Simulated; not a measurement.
We consider hcp Be, described by r²SCAN (PAW).

A perfect cell of 2 atoms has -186.6744 eV. A cell of 36 sites with one atom taken out, atoms relaxed at the host's volume, has -3265.7408 eV. Energies are extrapolated to zero smearing.

Defect cell: Run with plane-wave cutoff 500 eV, 5×5×5 k mesh, Fermi–Dirac smearing 0.1 eV, cell of 36 sites, scalar-relativistic PAW data made under PBE.

Perfect cell: Run with plane-wave cutoff 500 eV, 15×15×10 k mesh (along the axes of the cell as run), Fermi–Dirac smearing 0.1 eV, scalar-relativistic PAW data made under PBE.

Question: Work out the vacancy formation energy.

Answer: E_f = E(35) − 35 × E_bulk per atom = -3265.7408 − 35 × (-186.6744/2) = 1.06 eV.

The cell is finite, so the vacancy feels its images.

Note: energies are extrapolated to zero smearing, and mesh and cell size move such values by some hundredths of an eV or more.

The program is a code for electronic structure.
